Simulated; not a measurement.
Wurtzite AgI was calculated with r²SCAN (plane waves, PAW).

Settings: plane-wave cutoff 600 eV, 12×12×6 k mesh (along the axes of the cell as run), finite displacements, no spin polarisation, scalar-relativistic PAW data made under PBE.

The cell has the measured lattice parameters. Conventional cell: a = 4.5910 Å, b = 4.5910 Å, c = 7.5080 Å, α = 90.00°, β = 90.00°, γ = 120.00°.

Harmonic phonon frequencies (cm⁻¹; i marks an imaginary mode; at Γ without the LO shift):

```
q point                                frequencies
-------  -----------------------------------------
Γ           0 0 0 13 13 76 107 107 107 114 114 126
M        12 15 25 26 73 90 110 115 116 121 123 130
A        12 12 12 12 56 56 111 111 111 111 124 124
```

No imaginary mode appears at these points.

Note: the cell isn't this level's own, so it is under some stress, which shifts stiffness and frequencies.
